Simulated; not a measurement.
Correlation energies of C₃H₆FNO (`NC(C=O)CF`) by basis set

```xyz
12

N     0.145    0.206   -1.509
C    -0.031    0.431   -0.099
C     1.206    0.199    0.752
O     2.290   -0.037    0.301
C    -1.198   -0.364    0.438
F    -0.936   -1.718    0.309
H     1.040    0.581   -1.802
H     0.196   -0.792   -1.680
H    -0.295    1.488    0.078
H     1.050    0.300    1.850
H    -2.100   -0.140   -0.135
H    -1.367   -0.154    1.498
```

Charge 0, multiplicity 1. Geometry: relaxed with PBE0-D4/def2-TZVP. It is one conformer, not always the lowest. Frozen core, restricted reference, the Gaussian-basis code of the program. CBS rows extrapolate triple and quadruple zeta; past MP2 they add the triple-zeta difference.

```csv
basis,HF (Eh),MP2 corr.
def2-SVP,-345.56003,-0.93879
def2-TZVPP,-345.97323,-1.18444
def2-QZVPP,-345.98881,-1.27436
```

Problem. Estimate the CCSD correlation energy and the (T) correction in each basis where they were run (hartree).

Solution. 
```tsv
basis	CCSD corr.	(T)
def2-SVP	-0.98332	-0.02753
def2-TZVPP	-1.21422	-0.04758
CBS(def2)	-1.37074	as TZ
```

Wall-clock times of runs on this molecule (12 atoms): PBE0-D4/def2-SVP single point, 1.1 s; PBE0-D4/def2-QZVPP single point, 9 s; MP2/def2-QZVPP single point, 40 s; PBE0-D4/def2-TZVP vibrational analysis, 3 min. They ran on 4 threads (processor not recorded). The program was a development build.
